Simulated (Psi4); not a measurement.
# CHF3 (trifluoromethane): r2SCAN/def2-TZVP (Coulomb fitting set, sweep point 1)

What is the vertical electron affinity of CHF3 (trifluoromethane) at r2SCAN/def2-TZVP (Coulomb fitting set, sweep point 1)? 

Program for the calculation: Psi4 1.11.

3 further runs of the same task are left out: 3 that didn't finish.

### Step 1. Starting point

The species is CHF3 (5 atoms), meant as a singlet with charge 0. As SMILES, `FC(F)F`. The coordinates come from a PBE0-D4/def2-TZVP relaxation.

Bond lengths: F1–C2 1.331 Å, C2–F3 1.331 Å, C2–F4 1.331 Å, C2–H5 1.093 Å. Angles: F1–C2–F3 108.5°, F1–C2–F4 108.5°, F3–C2–F4 108.5°, F1–C2–H5 110.4°, F3–C2–H5 110.4°, F4–C2–H5 110.4°.

### Step 2. A single-point energy at r2SCAN/def2-TZVP (Coulomb fitting set, sweep point 1)

Contents of chf3.in:

```
memory 1600 MB

molecule geom {
  F     -0.668650    -0.329700     1.079190
  C      0.019500     0.056360     0.006820
  F      1.047350    -0.773770    -0.157470
  F     -0.772570    -0.035090    -1.059420
  H      0.374370     1.082210     0.130870
  symmetry c1
}

set basis def2-TZVP
set puream true
set scf_type df
set dft_radial_points 99
set dft_spherical_points 590
set df_basis_scf def2-universal-jfit

e = energy('r2scan')
print_variables()
```

Run with:

```sh
$ psi4 -i chf3.in -o chf3.out -n 1
```

chf3.out:

```text
[...]
  Running in c1 symmetry.
[...]
  Nuclear repulsion =  133.952934315841190
[...]
  Multiplicity = 1
[...]
  Nalpha       = 17
  Nbeta        = 17
[...]
    Number of basis functions: 130
[...]
   @DF-RKS iter   1:  -338.19133359568906   -1.84656e-01   3.54683e-03 DIIS/ADIIS
[...]
   @DF-RKS iter   7:  -338.25058420093984   -3.32701e-08   2.81648e-07 DIIS
[...]
    Orbital Energies [Eh]
    ---------------------
    Doubly Occupied:
       1A    -24.526852     2A    -24.526845     3A    -24.526839
       4A    -10.284143     5A     -1.285385     6A     -1.197608
       7A     -1.197603     8A     -0.687660     9A     -0.573151
      10A     -0.562454    11A     -0.562453    12A     -0.435858
      13A     -0.435856    14A     -0.400350    15A     -0.400349
      16A     -0.377855    17A     -0.363250
[...]
  @DF-RKS Final Energy:  -338.25058420093984
   => Energetics <=
    Nuclear Repulsion Energy =            133.9529343158411905
    One-Electron Energy =                -735.7542451447895928
    Two-Electron Energy =                 300.6459921161257398
    DFT Exchange-Correlation Energy =     -37.0952654881171568
    Empirical Dispersion Energy =           0.0000000000000000
    VV10 Nonlocal Energy =                  0.0000000000000000
    Total Energy =                       -338.2505842009398407
[...]
 Multipole Moments:
 ------------------------------------------------------------------------------------
     Multipole            Electronic (a.u.)      Nuclear  (a.u.)        Total (a.u.)
 ------------------------------------------------------------------------------------
 L = 1.  Multiply by 2.5417464519 to convert [e a0] to [Debye]
 Dipole X            :         -0.3455590            0.5367396            0.1911807
 Dipole Y            :         -0.9989449            1.5515684            0.5526236
 Dipole Z            :         -0.1207773            0.1876370            0.0668597
 Magnitude           :                                                    0.5885686
[...]
```

Wall time 31 s (1 thread of Intel Xeon at 2.70GHz, shared host); peak memory 1.3 GiB.

### Step 3. The doublet anion, same level

Contents of input.dat:

```
memory 1.6 GB

molecule geom {
  -1 2
  F     -0.668650    -0.329700     1.079190
  C      0.019500     0.056360     0.006820
  F      1.047350    -0.773770    -0.157470
  F     -0.772570    -0.035090    -1.059420
  H      0.374370     1.082210     0.130870
  symmetry c1
}

set globals {
  basis def2-TZVP
  reference uks
  puream true
  scf_type df
  dft_radial_points 99
  dft_spherical_points 590
  df_basis_scf def2-universal-jfit
  maxiter 100
}

energy("r2scan")
```

Run with:

```sh
$ psi4 -i input.dat -o output.dat -n 1
```

output.dat:

```text
[...]
  Running in c1 symmetry.
[...]
  Nuclear repulsion =  133.952934315841190
[...]
  Multiplicity = 2
[...]
  Nalpha       = 18
  Nbeta        = 17
[...]
    Number of basis functions: 130
[...]
   @DF-UKS iter   1:  -337.84528734326238    1.61390e-01   5.35761e-03 DIIS/ADIIS
[...]
   @DF-UKS iter  10:  -338.11491779988660   -2.37875e-08   4.45910e-07 DIIS
[...]
   @S^2 Observed:                7.510582720E-01
[...]
    Orbital Energies [Eh]
    ---------------------
    Alpha Occupied:
       1A    -24.314256     2A    -24.314246     3A    -24.314235
       4A    -10.012448     5A     -1.069400     6A     -0.984511
       7A     -0.984502     8A     -0.464328     9A     -0.349610
      10A     -0.349606    11A     -0.339312    12A     -0.228654
      13A     -0.228649    14A     -0.191922    15A     -0.191917
      16A     -0.171718    17A     -0.125409    18A      0.240900
    Alpha Virtual:
      19A      0.297424    20A      0.308879    21A      0.308887
      22A      0.417975    23A      0.449301    24A      0.449302
      25A      0.458182    26A      0.644662    27A      0.672553
[...]
  @DF-UKS Final Energy:  -338.11491779988660
   => Energetics <=
    Nuclear Repulsion Energy =            133.9529343158411905
    One-Electron Energy =                -743.0289511473038147
    Two-Electron Energy =                 308.2941382061984541
    DFT Exchange-Correlation Energy =     -37.3330391746223711
    Empirical Dispersion Energy =           0.0000000000000000
    VV10 Nonlocal Energy =                  0.0000000000000000
    Total Energy =                       -338.1149177998865980
[...]
 Multipole Moments:
 ------------------------------------------------------------------------------------
     Multipole            Electronic (a.u.)      Nuclear  (a.u.)        Total (a.u.)
 ------------------------------------------------------------------------------------
 L = 1.  Multiply by 2.5417464519 to convert [e a0] to [Debye]
 Dipole X            :         -1.3977126            0.5367396           -0.8609730
 Dipole Y            :         -4.0401501            1.5515684           -2.4885817
 Dipole Z            :         -0.4884481            0.1876370           -0.3008111
 Magnitude           :                                                    2.6504341
[...]
```

Wall time 72 s (1 thread of Intel Xeon at 2.70GHz, shared host); peak memory 1.3 GiB.

### Step 4. Outcome

Level: r2SCAN/def2-TZVP (Coulomb fitting set, sweep point 1).

| quantity | value |
| --- | --- |
| singlet CHF3: total energy | -338.25058 Eh |
| singlet CHF3: dipole moment | 1.50 D |
| singlet CHF3: HOMO energy | -9.88 eV |
| singlet CHF3: LUMO energy | 2.07 eV |
| singlet CHF3: HOMO–LUMO gap | 11.96 eV |
| doublet anion: total energy | -338.11492 Eh |
| doublet anion: HOMO energy (highest over α and β) | 6.56 eV |
| doublet anion: LUMO energy (lowest over α and β) | 8.09 eV |
| doublet anion: ⟨S²⟩ | 0.751 |
| vertical electron affinity (to the doublet anion) | -3.692 eV |

In words: The anion lies 3.69 eV (85 kcal/mol) above the neutral: the electron isn't bound at this level, and such a value depends on the basis. Without diffuse functions anions come out too high. 
